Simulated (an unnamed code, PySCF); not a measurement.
System: sum formula NaOH, net charge 0, singlet state. SMILES: [Na][OH]
Geometry: optimised at B3LYP-D3(BJ)/def2-TZVP (unnamed code).


Wanted: enthalpy of formation at 298 K (from the atomisation energy, B3LYP-D3(BJ)/def2-TZVP harmonic zero-point and thermal terms from PySCF, and the atoms' enthalpies of formation in the G2/97 table; no spin-orbit terms, and no core term in the frozen-core levels), in kcal/mol. Correlated levels leave the core frozen unless marked. Open shells are spin-unrestricted. No spin-orbit coupling. Non-relativistic. The coupled-cluster limit lacks core correlation, which all-electron functionals hold. CBS(X,Y): correlation extrapolated as X^-3; Hartree-Fock from the larger set.

| level | program | enthalpy of formation at 298 K (kcal/mol) | minus last row |
|---|---|---|---|
| HF/def2-TZVPP | unnamed code | 37.6 | 82.8 |
| PBE-D4/def2-TZVPD | unnamed code + dftd4 | -44.5 | 0.7 |
| wB97M-V/def2-TZVPD | unnamed code | -43.1 | 2.1 |
| B2GP-PLYP-D4/def2-TZVPD | unnamed code + dftd4 | -39.2 | 6.0 |
| B2PLYP/def2-TZVPD | unnamed code | -40.2 | 5.0 |
| RI-MP2/def2-TZVPP | unnamed code | -42.2 | 3.0 |
| CCSD(T)/STO-3G | unnamed code | -26.0 | 19.2 |
| CCSD(T)/def2-SVPD | unnamed code | -35.7 | 9.5 |
| CCSD(T)/def2-TZVPPD | unnamed code | -39.4 | 5.8 |
| CCSD(T)/CBS(def2-TZVPPD,def2-QZVPPD) | unnamed code | -45.2 | 0.0 |
